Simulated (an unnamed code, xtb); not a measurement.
**Isomers of C4H9P in order of energy**

12 gas-phase structures of C4H9P, from a drawn sample of its isomers (lower ones may exist). Each was relaxed with GFN2-xTB; where two conformers were screened, the lower at r2SCAN-D4/def2-SVP is listed:

A. `CP1CCC1`, a singlet
B. `C=CCPC`, a singlet
C. `C[C@@H]1CP1C`, a singlet
D. `C[C@@H]1P[C@H]1C`, a singlet
E. `CC1CPC1`, a singlet
F. `C1CCPC1`, a singlet
G. `CC[C@@H]1CP1`, a singlet
H. `CPC1CC1`, a singlet
I. `CCP1CC1`, a singlet
J. `[H]/P=C(/C)CC`, a singlet
K. `C/C=C/PC`, a singlet
L. `C[C@@H]1CCP1`, a singlet

Problem. Estimate their order in r2SCAN-D4/def2-SVP energy at these geometries, lowest first.

Solution. Calculated order at r2SCAN-D4/def2-SVP: F (0.0), D (56.3), C (58.8), A (60.5), E (63.5), G (64.2), L (70.1), I (72.3), J (74.3), K (78.7), B (86.5), H (93.9) kJ/mol. Less than 1 kcal/mol parts D and C; C and A; A and E; E and G; L and I; I and J, so the order within those pairs means little.

Energies above the lowest of each column, in kJ/mol; the last columns are at B3LYP/def2-SVP geometries and were run for some of them only (a dash: not run or not comparable):

| structure | GFN2-xTB | HF/STO-3G | r2SCAN-D4/def2-SVP | B3LYP/def2-SVP | CCSD(T)/def2-SVP + ΔMP2/def2-TZVPP |
| --- | --- | --- | --- | --- | --- |
| F | 0.0 | 0.0 | 0.0 | 0.0 | 0.0 |
| D | 74.6 | 157.4 | 56.3 | 55.6 | 61.7 |
| C | 87.2 | 142.1 | 58.8 | 59.9 | – |
| A | 57.3 | 63.9 | 60.5 | 57.6 | 52.2 |
| E | 47.8 | 84.9 | 63.5 | 58.9 | – |
| G | 78.6 | 160.5 | 64.2 | 61.5 | – |
| L | 56.6 | 92.2 | 70.1 | – | – |
| I | 98.4 | 148.3 | 72.3 | – | – |
| J | 95.1 | 230.2 | 74.3 | – | – |
| K | 106.3 | 179.3 | 78.7 | – | – |
| B | 119.7 | 198.1 | 86.5 | – | – |
| H | 97.0 | 169.9 | 93.9 | – | – |

Every level run on F puts it lowest or level with the lowest. CCSD(T)/def2-SVP + ΔMP2/def2-TZVPP orders those it was run on as F (0.0), A (52.2), D (61.7) kJ/mol. Flexible structures stand in one conformer each, not always the lowest. Frequencies (GFN2-xTB) were run for A, D, F alone. The ΔMP2 step shifts differences by up to 19.0 kJ/mol, which makes them less sure. ΔMP2 is the change of the MP2 energy from the smaller to the larger basis.

Over these structures GFN2-xTB departs from r2SCAN-D4/def2-SVP by 14.6 kJ/mol on average once a common shift is removed. The r2SCAN-D4/def2-SVP energy: about 2.6 s on a shared host (unnamed code).

Hardware for the timed runs behind this: 2 threads of Intel Xeon at 2.7 GHz. The machines were shared with other jobs. The unnamed code was a development build.
